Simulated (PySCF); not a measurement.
B3LYP has the VWN-RPA correlation part, as in Gaussian. 

Cartesian coordinates (Å):
SMILES: C=CC=C
```xyz
10

C      1.7502    -0.3960    -0.4916
C      0.6560    -0.1118     0.2164
C     -0.6560     0.1117    -0.3633
C     -1.7502     0.3960     0.3448
H      2.7093    -0.5552    -0.0178
H      1.7164    -0.4777    -1.5719
H      0.7235    -0.0368     1.2984
H     -0.7235     0.0368    -1.4452
H     -1.7164     0.4778     1.4251
H     -2.7093     0.5553    -0.1291
```
Charge 0, multiplicity 1.

Q: Predict the total energy, dipole moment, HOMO–LUMO gap, LUMO and HOMO from B3LYP-D3(BJ)/def2-TZVP in PySCF.

A: 
| Property | Result |
|---|---|
| total energy | -156.0687 Ha |
| dipole moment | 0.00 D |
| HOMO–LUMO gap | 5.53 eV |
| LUMO | -1.07 eV |
| HOMO | -6.60 eV |
